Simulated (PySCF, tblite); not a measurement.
# CH3BO: diradical character, part 2 of 3

tblite 0.8.0 and PySCF 2.14.0. Atoms count from 0. Earlier steps stand in the parts before.

## 9. Diradical character: M06-2X/def2-TZVP, geometry of multiplicity 3

The job: settings as JSON, then the geometry in Å.

```
{"job": {"kind": "bs", "xc": "M06-2X", "basis": "def2-TZVP", "rks": true, "grid": 2}, "charge": 0, "high_spin_multiplicity": 3}
C     -0.406628    -0.364857     0.271291
O     -1.411285     0.386310     0.627773
B      0.972811    -0.045579    -0.228733
H     -2.168603    -0.148601     0.906630
H      1.286094     1.119605    -0.352016
H      1.733856    -0.942896    -0.495094
```

With the program's defaults for keys left out, this is: M06-2X/def2-TZVP high-spin, broken-symmetry and restricted single points, gas phase.

Standard output:

```text
high-spin state, multiplicity 3
final grid: 49744 points
cycle   1  E = -139.8447812228  dE = -1.422e-02  |g| = 4.105e-02  |ddm| = 2.132e-01
cycle   2  E = -139.8457368468  dE = -9.556e-04  |g| = 3.360e-02  |ddm| = 7.007e-02
cycle   3  E = -139.8462794759  dE = -5.426e-04  |g| = 1.312e-02  |ddm| = 2.201e-02
cycle   4  E = -139.8464366885  dE = -1.572e-04  |g| = 4.852e-03  |ddm| = 1.531e-02
cycle   5  E = -139.8464879361  dE = -5.125e-05  |g| = 1.687e-03  |ddm| = 1.189e-02
cycle   6  E = -139.8464936821  dE = -5.746e-06  |g| = 5.980e-04  |ddm| = 4.576e-03
cycle   7  E = -139.8464939754  dE = -2.933e-07  |g| = 2.093e-04  |ddm| = 6.524e-04
cycle   8  E = -139.8464940266  dE = -5.119e-08  |g| = 6.413e-05  |ddm| = 2.866e-04
cycle   9  E = -139.8464940319  dE = -5.377e-09  |g| = 1.409e-05  |ddm| = 1.005e-04
converged SCF energy = -139.8464940319

broken-symmetry state, M_S = 0, start: spins of the second site flipped
final grid: 49744 points
cycle   1  E = -139.8310559281  dE = -3.209e-03  |g| = 1.906e-02  |ddm| = 1.045e-01
cycle   2  E = -139.8314322552  dE = -3.763e-04  |g| = 1.357e-02  |ddm| = 2.712e-02
cycle   3  E = -139.8315450439  dE = -1.128e-04  |g| = 7.662e-03  |ddm| = 1.106e-02
cycle   4  E = -139.8316113049  dE = -6.626e-05  |g| = 2.510e-03  |ddm| = 1.214e-02
cycle   5  E = -139.8316193411  dE = -8.036e-06  |g| = 1.245e-03  |ddm| = 3.683e-03
cycle   6  E = -139.8316214894  dE = -2.148e-06  |g| = 1.655e-04  |ddm| = 2.487e-03
cycle   7  E = -139.8316215500  dE = -6.063e-08  |g| = 7.399e-05  |ddm| = 3.563e-04
cycle   8  E = -139.8316215682  dE = -1.814e-08  |g| = 3.404e-05  |ddm| = 2.036e-04
cycle   9  E = -139.8316215751  dE = -6.961e-09  |g| = 2.540e-05  |ddm| = 1.170e-04
converged SCF energy = -139.8316215751

<S^2> high spin = 2.0057, broken symmetry = 1.0062
E(HS) - E(BS) = -3264.13 cm-1
J_noodleman = 3264.13 cm-1
J_unprojected = 1632.06 cm-1
J_yamaguchi = 3265.81 cm-1

restricted closed-shell singlet
final grid: 49744 points
cycle   1  E = -139.7831476421  dE = -1.565e-02  |g| = 1.676e-01  |ddm| = 5.499e-01
cycle   2  E = -139.7845457983  dE = -1.398e-03  |g| = 1.609e-01  |ddm| = 2.353e-01
cycle   3  E = -139.7895665205  dE = -5.021e-03  |g| = 3.429e-02  |ddm| = 1.283e-01
cycle   4  E = -139.7897817675  dE = -2.152e-04  |g| = 4.679e-03  |ddm| = 1.855e-02
cycle   5  E = -139.7897876485  dE = -5.881e-06  |g| = 1.415e-03  |ddm| = 6.397e-03
cycle   6  E = -139.7897888629  dE = -1.214e-06  |g| = 3.313e-04  |ddm| = 6.089e-03
cycle   7  E = -139.7897890288  dE = -1.659e-07  |g| = 1.544e-04  |ddm| = 1.518e-03
cycle   8  E = -139.7897891442  dE = -1.153e-07  |g| = 1.611e-04  |ddm| = 7.197e-04
cycle   9  E = -139.7897891001  dE =  4.409e-08  |g| = 1.534e-04  |ddm| = 2.530e-04
cycle  10  E = -139.7897887385  dE =  3.616e-07  |g| = 4.288e-05  |ddm| = 3.467e-03
cycle  11  E = -139.7897887189  dE =  1.954e-08  |g| = 6.558e-06  |ddm| = 1.013e-03
cycle  12  E = -139.7897887189  dE = -1.785e-11  |g| = 2.548e-06  |ddm| = 4.693e-05
converged SCF energy = -139.7897887189
```

Run time: 24 s. Hardware: 1 thread of Arm Neoverse N1, shared host; peak memory 0.42 GiB.

From this job:

```csv
quantity,value
J (Yamaguchi),3266 cm⁻¹
"low less high spin, projected",18.7 kcal/mol
closed shell less high spin (no spin gap: the broken-symmetry state lies far lower),35.6 kcal/mol
```

## 10. Diradical character: CASSCF and SC-NEVPT2/def2-TZVP (2,2) in water, geometry of multiplicity 3

The job: settings as JSON, then the geometry in Å.

```
{"job": {"kind": "cas", "basis": "def2-TZVP", "active": "natural", "max": 8, "solvent": "water"}, "charge": 0, "high_spin_multiplicity": 3}
C     -0.406628    -0.364857     0.271291
O     -1.411285     0.386310     0.627773
B      0.972811    -0.045579    -0.228733
H     -2.168603    -0.148601     0.906630
H      1.286094     1.119605    -0.352016
H      1.733856    -0.942896    -0.495094
```

Level: CASSCF and SC-NEVPT2/def2-TZVP spin states, IEF-PCM water.

Standard output:

```text
start orbitals: natural orbitals of the high-spin HF determinant (converged)
active space: 2 electrons in 2 orbitals, 10 closed; orbitals optimised for multiplicities 3 1
macro   0  E = -139.0954785756  dE =  0.000e+00  |g| = 1.073e-01
macro   1  E = -139.0981319768  dE = -2.653e-03  |g| = 4.342e-02
macro   2  E = -139.0990942526  dE = -9.623e-04  |g| = 2.857e-02
macro   3  E = -139.0993524267  dE = -2.582e-04  |g| = 2.000e-02
macro   4  E = -139.0994583994  dE = -1.060e-04  |g| = 7.968e-03
macro   5  E = -139.0994675225  dE = -9.123e-06  |g| = 4.242e-03
macro   6  E = -139.0994691474  dE = -1.625e-06  |g| = 1.124e-03
macro   7  E = -139.0994693822  dE = -2.349e-07  |g| = 4.125e-04
macro   8  E = -139.0994694187  dE = -3.648e-08  |g| = 1.074e-04
CASSCF converged, mean energy = -139.0994694187
2S+1 = 3  root 0  E(CAS) = -139.11665774  E(NEVPT2) = -139.56880704  occupations 1.000 1.000
2S+1 = 1  root 0  E(CAS) = -139.08228109  E(NEVPT2) = -139.53979500  occupations 1.001 0.999
2S+1 = 1  root 1  E(CAS) = -139.02565999  E(NEVPT2) = -139.52749914  occupations 1.540 0.460
2S+1 = 1  root 2  E(CAS) = -138.98482073  E(NEVPT2) = -139.50361436  occupations 1.540 0.460
D(spin-spin) = 0.4008 cm-1, E/D = 0.037
D(spin-orbit) = 0.0699 cm-1, D(total) = 0.4584 cm-1, E/D = 0.041
```

Wall time 3.5 s (1 thread of Arm Neoverse N1, shared host); peak memory 0.42 GiB.

The solvent's field is frozen at that of the high-spin determinant; only differences between these total energies have meaning.

In short:

```csv
quantity,value
J (CASSCF),3772 cm⁻¹
J (NEVPT2),3184 cm⁻¹
low less high spin (NEVPT2),18.2 kcal/mol
diradical index y0,1.00
zero-field D,0.458 cm⁻¹
```

## 11. Diradical character: CASSCF and SC-NEVPT2/def2-TZVP, X2C (2,2), geometry of multiplicity 3

The job: settings as JSON, then the geometry in Å.

```
{"job": {"kind": "cas", "basis": "def2-TZVP", "active": "natural", "max": 8, "xc": "LDA", "x2c": true}, "charge": 0, "high_spin_multiplicity": 3}
C     -0.406628    -0.364857     0.271291
O     -1.411285     0.386310     0.627773
B      0.972811    -0.045579    -0.228733
H     -2.168603    -0.148601     0.906630
H      1.286094     1.119605    -0.352016
H      1.733856    -0.942896    -0.495094
```

Level: CASSCF and SC-NEVPT2/def2-TZVP spin states, scalar X2C, gas phase.

Standard output:

```text
start orbitals: natural orbitals of the high-spin LDA determinant (converged)
active space: 2 electrons in 2 orbitals, 10 closed; orbitals optimised for multiplicities 3 1
macro   0  E = -139.1136204189  dE =  0.000e+00  |g| = 1.453e+00
macro   1  E = -139.1555629718  dE = -4.194e-02  |g| = 1.851e-01
macro   2  E = -139.1597311136  dE = -4.168e-03  |g| = 1.428e-01
macro   3  E = -139.1604907117  dE = -7.596e-04  |g| = 5.555e-02
macro   4  E = -139.1606220305  dE = -1.313e-04  |g| = 1.337e-02
macro   5  E = -139.1606379180  dE = -1.589e-05  |g| = 6.781e-03
macro   6  E = -139.1606407988  dE = -2.881e-06  |g| = 1.622e-03
macro   7  E = -139.1606414430  dE = -6.442e-07  |g| = 9.746e-04
macro   8  E = -139.1606415919  dE = -1.489e-07  |g| = 5.316e-04
macro   9  E = -139.1606416403  dE = -4.840e-08  |g| = 1.649e-04
CASSCF converged, mean energy = -139.1606416403
2S+1 = 3  root 0  E(CAS) = -139.17845703  E(NEVPT2) = -139.63064762  occupations 1.000 1.000
2S+1 = 1  root 0  E(CAS) = -139.14282625  E(NEVPT2) = -139.60048781  occupations 1.001 0.999
2S+1 = 1  root 1  E(CAS) = -139.09193209  E(NEVPT2) = -139.58957084  occupations 1.589 0.411
2S+1 = 1  root 2  E(CAS) = -139.04784296  E(NEVPT2) = -139.56331290  occupations 1.589 0.411
D(spin-spin) = 0.4185 cm-1, E/D = 0.037
D(spin-orbit) = 0.0710 cm-1, D(total) = 0.4770 cm-1, E/D = 0.041
```

Wall time 7.4 s (1 thread of Arm Neoverse N1, shared host); peak memory 0.42 GiB.

In short:

```csv
quantity,value
J (CASSCF),3910 cm⁻¹
J (NEVPT2),3310 cm⁻¹
low less high spin (NEVPT2),18.9 kcal/mol
diradical index y0,1.00
zero-field D,0.477 cm⁻¹
```

## 12. Diradical character: HF/def2-TZVP, other SCF options, geometry of multiplicity 3

The job: settings as JSON, then the geometry in Å.

```
{"job": {"kind": "bs", "xc": "HF", "basis": "def2-TZVP", "rks": true, "grid": 1, "scf": {"max_cycle": 6}}, "charge": 0, "high_spin_multiplicity": 3}
C     -0.406628    -0.364857     0.271291
O     -1.411285     0.386310     0.627773
B      0.972811    -0.045579    -0.228733
H     -2.168603    -0.148601     0.906630
H      1.286094     1.119605    -0.352016
H      1.733856    -0.942896    -0.495094
```

Method: HF/def2-TZVP high-spin, broken-symmetry and restricted single points, gas phase.

Standard output:

```text
high-spin state, multiplicity 3
final grid: 22960 points
cycle   1  E = -139.0331697588  dE =  2.810e-01  |g| = 3.267e-01  |ddm| = 1.269e+00
cycle   2  E = -139.0977023774  dE = -6.453e-02  |g| = 1.471e-01  |ddm| = 3.725e-01
cycle   3  E = -139.1103355862  dE = -1.263e-02  |g| = 6.040e-02  |ddm| = 9.967e-02
cycle   4  E = -139.1146609196  dE = -4.325e-03  |g| = 2.581e-02  |ddm| = 7.865e-02
cycle   5  E = -139.1160320434  dE = -1.371e-03  |g| = 1.579e-02  |ddm| = 4.076e-02
cycle   6  E = -139.1167360434  dE = -7.040e-04  |g| = 7.655e-03  |ddm| = 3.471e-02
SCF not converged, last energy = -139.1167360434

broken-symmetry state, M_S = 0, start: spins of the second site flipped
final grid: 22960 points
cycle   1  E = -139.0966254644  dE = -8.125e-03  |g| = 3.521e-02  |ddm| = 7.684e-02
cycle   2  E = -139.0977376546  dE = -1.112e-03  |g| = 1.468e-02  |ddm| = 3.509e-02
cycle   3  E = -139.0980883948  dE = -3.507e-04  |g| = 7.068e-03  |ddm| = 2.624e-02
cycle   4  E = -139.0981592771  dE = -7.088e-05  |g| = 4.335e-03  |ddm| = 8.747e-03
cycle   5  E = -139.0982229352  dE = -6.366e-05  |g| = 1.925e-03  |ddm| = 1.307e-02
cycle   6  E = -139.0982328546  dE = -9.919e-06  |g| = 9.317e-04  |ddm| = 4.575e-03
SCF not converged, last energy = -139.0982328546

<S^2> high spin = 2.0120, broken symmetry = 1.0150
E(HS) - E(BS) = -4060.98 cm-1
J_noodleman = 4060.98 cm-1
J_unprojected = 2030.49 cm-1
J_yamaguchi = 4073.15 cm-1

restricted closed-shell singlet
final grid: 22960 points
cycle   1  E = -139.0425986811  dE = -2.334e-02  |g| = 8.170e-02  |ddm| = 3.700e-01
cycle   2  E = -139.0442405585  dE = -1.642e-03  |g| = 3.327e-02  |ddm| = 8.836e-02
cycle   3  E = -139.0445205379  dE = -2.800e-04  |g| = 1.057e-02  |ddm| = 4.752e-02
cycle   4  E = -139.0445833615  dE = -6.282e-05  |g| = 5.395e-03  |ddm| = 2.888e-02
cycle   5  E = -139.0445985570  dE = -1.520e-05  |g| = 1.211e-03  |ddm| = 1.902e-02
cycle   6  E = -139.0445998598  dE = -1.303e-06  |g| = 4.225e-04  |ddm| = 5.805e-03
SCF not converged, last energy = -139.0445998598
```

It took 2.4 s on 1 thread of Arm Neoverse N1, shared host; peak memory 0.42 GiB.

Diagnosis: the input is at fault (too few SCF cycles), so numbers printed on the way are no properties; the log names what stopped the run.

## 13. Diradical character: CASSCF and SC-NEVPT2/def2-TZVP (2,2), geometry of multiplicity 1

The job: settings as JSON, then the geometry in Å.

```
{"job": {"kind": "cas", "basis": "def2-TZVP", "active": "magnetic"}, "charge": 0, "high_spin_multiplicity": 3}
C     -0.406315    -0.350205     0.271013
O     -1.410985     0.389022     0.627254
B      0.973637    -0.051284    -0.228459
H     -2.168379    -0.148881     0.905135
H      1.286515     1.116382    -0.351710
H      1.731771    -0.951052    -0.493383
```

Level: CASSCF and SC-NEVPT2/def2-TZVP spin states, gas phase.

Standard output:

```text
start orbitals: natural orbitals of the high-spin HF determinant (converged)
active space: 2 electrons in 2 orbitals, 10 closed; orbitals optimised for multiplicities 3 1
macro   0  E = -139.0870574637  dE =  0.000e+00  |g| = 1.076e-01
macro   1  E = -139.0896995190  dE = -2.642e-03  |g| = 4.305e-02
macro   2  E = -139.0906229664  dE = -9.234e-04  |g| = 2.769e-02
macro   3  E = -139.0908592320  dE = -2.363e-04  |g| = 1.905e-02
macro   4  E = -139.0909540313  dE = -9.480e-05  |g| = 7.595e-03
macro   5  E = -139.0909622353  dE = -8.204e-06  |g| = 4.019e-03
macro   6  E = -139.0909637424  dE = -1.507e-06  |g| = 1.064e-03
macro   7  E = -139.0909639707  dE = -2.283e-07  |g| = 3.926e-04
macro   8  E = -139.0909640050  dE = -3.438e-08  |g| = 1.096e-04
CASSCF converged, mean energy = -139.0909640050
2S+1 = 3  root 0  E(CAS) = -139.10847773  E(NEVPT2) = -139.56045657  occupations 1.000 1.000
2S+1 = 1  root 0  E(CAS) = -139.07345028  E(NEVPT2) = -139.53085065  occupations 1.002 0.998
2S+1 = 1  root 1  E(CAS) = -139.02071887  E(NEVPT2) = -139.51933887  occupations 1.505 0.495
2S+1 = 1  root 2  E(CAS) = -138.98012563  E(NEVPT2) = -139.49405148  occupations 1.505 0.495
D(spin-spin) = 0.4121 cm-1, E/D = 0.037
D(spin-orbit) = 0.0704 cm-1, D(total) = 0.4700 cm-1, E/D = 0.041
```

Run time: 3.5 s. Hardware: 1 thread of Arm Neoverse N1, shared host; peak memory 0.42 GiB.

From this job:

```csv
quantity,value
J (CASSCF),3844 cm⁻¹
J (NEVPT2),3249 cm⁻¹
low less high spin (NEVPT2),18.6 kcal/mol
diradical index y0,1.00
zero-field D,0.470 cm⁻¹
```

## 14. Diradical character: CASSCF and SC-NEVPT2/def2-TZVP (2,2), geometry of multiplicity 1

The job: settings as JSON, then the geometry in Å.

```
{"job": {"kind": "cas", "basis": "def2-TZVP", "active": "natural", "max": 8, "thr": 0.006, "orbitals": "low"}, "charge": 0, "high_spin_multiplicity": 3}
C     -0.406315    -0.350205     0.271013
O     -1.410985     0.389022     0.627254
B      0.973637    -0.051284    -0.228459
H     -2.168379    -0.148881     0.905135
H      1.286515     1.116382    -0.351710
H      1.731771    -0.951052    -0.493383
```

Level: CASSCF and SC-NEVPT2/def2-TZVP spin states, gas phase.

Standard output:

```text
start orbitals: natural orbitals of the high-spin HF determinant (converged)
active space: 2 electrons in 2 orbitals, 10 closed; orbitals optimised for multiplicities 1
macro   0  E = -139.0627906558  dE =  0.000e+00  |g| = 2.138e-01
macro   1  E = -139.0723746476  dE = -9.584e-03  |g| = 6.988e-02
macro   2  E = -139.0743285950  dE = -1.954e-03  |g| = 4.721e-02
macro   3  E = -139.0752156934  dE = -8.871e-04  |g| = 3.281e-02
macro   4  E = -139.0754662263  dE = -2.505e-04  |g| = 1.720e-02
macro   5  E = -139.0755069609  dE = -4.073e-05  |g| = 6.614e-03
macro   6  E = -139.0755128632  dE = -5.902e-06  |g| = 2.152e-03
macro   7  E = -139.0755138075  dE = -9.443e-07  |g| = 6.723e-04
macro   8  E = -139.0755139103  dE = -1.028e-07  |g| = 2.065e-04
macro   9  E = -139.0755139195  dE = -9.219e-09  |g| = 6.911e-05
CASSCF converged, mean energy = -139.0755139195
2S+1 = 3  root 0  E(CAS) = -139.10281509  E(NEVPT2) = -139.55938996  occupations 1.000 1.000
2S+1 = 1  root 0  E(CAS) = -139.07551392  E(NEVPT2) = -139.53356516  occupations 1.003 0.997
2S+1 = 1  root 1  E(CAS) = -139.00743161  E(NEVPT2) = -139.51636377  occupations 1.768 0.232
2S+1 = 1  root 2  E(CAS) = -138.96479320  E(NEVPT2) = -139.50913564  occupations 1.768 0.232
D(spin-spin) = 0.3417 cm-1, E/D = 0.020
D(spin-orbit) = 0.0817 cm-1, D(total) = 0.4053 cm-1, E/D = 0.031
```

It took 2.1 s on 1 thread of Arm Neoverse N1, shared host; peak memory 0.42 GiB.

J and the spin gap of this run are not to be taken as properties: the orbitals were optimised for multiplicity 1 alone, so the other state lies too high.

## 15. Diradical character: HF/def2-TZVP, geometry of multiplicity 1

The job: settings as JSON, then the geometry in Å.

```
{"job": {"kind": "bs", "xc": "HF", "basis": "def2-TZVP", "rks": true, "grid": 1}, "charge": 0, "high_spin_multiplicity": 3}
C     -0.406315    -0.350205     0.271013
O     -1.410985     0.389022     0.627254
B      0.973637    -0.051284    -0.228459
H     -2.168379    -0.148881     0.905135
H      1.286515     1.116382    -0.351710
H      1.731771    -0.951052    -0.493383
```

Level: HF/def2-TZVP high-spin, broken-symmetry and restricted single points, gas phase.

Standard output:

```text
high-spin state, multiplicity 3
final grid: 49744 points
cycle   1  E = -139.0340928263  dE =  2.976e-01  |g| = 3.242e-01  |ddm| = 1.277e+00
cycle   2  E = -139.0979542367  dE = -6.386e-02  |g| = 1.436e-01  |ddm| = 3.767e-01
cycle   3  E = -139.1101540115  dE = -1.220e-02  |g| = 5.962e-02  |ddm| = 9.893e-02
cycle   4  E = -139.1143419414  dE = -4.188e-03  |g| = 2.538e-02  |ddm| = 7.892e-02
cycle   5  E = -139.1156484110  dE = -1.306e-03  |g| = 1.547e-02  |ddm| = 4.010e-02
cycle   6  E = -139.1163162184  dE = -6.678e-04  |g| = 7.476e-03  |ddm| = 3.389e-02
cycle   7  E = -139.1165263422  dE = -2.101e-04  |g| = 2.952e-03  |ddm| = 2.403e-02
cycle   8  E = -139.1165548852  dE = -2.854e-05  |g| = 9.278e-04  |ddm| = 9.964e-03
cycle   9  E = -139.1165573666  dE = -2.481e-06  |g| = 3.110e-04  |ddm| = 2.960e-03
cycle  10  E = -139.1165576143  dE = -2.477e-07  |g| = 1.133e-04  |ddm| = 9.597e-04
cycle  11  E = -139.1165576428  dE = -2.851e-08  |g| = 4.000e-05  |ddm| = 3.187e-04
cycle  12  E = -139.1165576462  dE = -3.398e-09  |g| = 1.329e-05  |ddm| = 1.016e-04
converged SCF energy = -139.1165576462

broken-symmetry state, M_S = 0, start: spins of the second site flipped
final grid: 22960 points
cycle   1  E = -139.0960316334  dE = -8.974e-03  |g| = 3.724e-02  |ddm| = 8.166e-02
cycle   2  E = -139.0974376835  dE = -1.406e-03  |g| = 1.656e-02  |ddm| = 3.958e-02
cycle   3  E = -139.0979712990  dE = -5.336e-04  |g| = 8.899e-03  |ddm| = 3.151e-02
cycle   4  E = -139.0980991864  dE = -1.279e-04  |g| = 5.535e-03  |ddm| = 1.194e-02
cycle   5  E = -139.0982138174  dE = -1.146e-04  |g| = 2.272e-03  |ddm| = 1.856e-02
cycle   6  E = -139.0982277697  dE = -1.395e-05  |g| = 1.074e-03  |ddm| = 5.601e-03
cycle   7  E = -139.0982313526  dE = -3.583e-06  |g| = 2.877e-04  |ddm| = 3.702e-03
cycle   8  E = -139.0982315603  dE = -2.077e-07  |g| = 8.722e-05  |ddm| = 8.381e-04
cycle   9  E = -139.0982315779  dE = -1.765e-08  |g| = 3.448e-05  |ddm| = 2.120e-04
cycle  10  E = -139.0982315811  dE = -3.199e-09  |g| = 1.850e-05  |ddm| = 8.793e-05
converged SCF energy = -139.0982315811

<S^2> high spin = 2.0123, broken symmetry = 1.0152
E(HS) - E(BS) = -4022.11 cm-1
J_noodleman = 4022.11 cm-1
J_unprojected = 2011.05 cm-1
J_yamaguchi = 4033.63 cm-1

restricted closed-shell singlet
final grid: 22960 points
cycle   1  E = -139.0400330640  dE = -2.198e-02  |g| = 7.736e-02  |ddm| = 3.610e-01
cycle   2  E = -139.0416101940  dE = -1.577e-03  |g| = 3.150e-02  |ddm| = 8.937e-02
cycle   3  E = -139.0418791554  dE = -2.690e-04  |g| = 1.066e-02  |ddm| = 5.050e-02
cycle   4  E = -139.0419489962  dE = -6.984e-05  |g| = 5.497e-03  |ddm| = 3.279e-02
cycle   5  E = -139.0419648807  dE = -1.588e-05  |g| = 1.252e-03  |ddm| = 2.033e-02
cycle   6  E = -139.0419662882  dE = -1.408e-06  |g| = 4.359e-04  |ddm| = 6.147e-03
cycle   7  E = -139.0419664856  dE = -1.975e-07  |g| = 1.609e-04  |ddm| = 1.505e-03
cycle   8  E = -139.0419665403  dE = -5.467e-08  |g| = 1.037e-04  |ddm| = 5.811e-04
cycle   9  E = -139.0419665756  dE = -3.532e-08  |g| = 1.030e-04  |ddm| = 3.117e-04
cycle  10  E = -139.0419665757  dE = -1.196e-10  |g| = 1.030e-04  |ddm| = 4.200e-06
cycle  11  E = -139.0419662927  dE =  2.830e-07  |g| = 8.245e-05  |ddm| = 2.596e-03
cycle  12  E = -139.0419658766  dE =  4.161e-07  |g| = 3.222e-05  |ddm| = 6.625e-03
cycle  13  E = -139.0419658347  dE =  4.192e-08  |g| = 1.536e-05  |ddm| = 2.397e-03
cycle  14  E = -139.0419658333  dE =  1.410e-09  |g| = 4.770e-06  |ddm| = 4.545e-04
converged SCF energy = -139.0419658333
```

Wall time 2.1 s (1 thread of Arm Neoverse N1, shared host); peak memory 0.42 GiB.

From this job:

```csv
quantity,value
J (Yamaguchi),4034 cm⁻¹
"low less high spin, projected",23.2 kcal/mol
closed shell less high spin (no spin gap: the broken-symmetry state lies far lower),46.8 kcal/mol
```

(Part 2 of 3 ends here.)
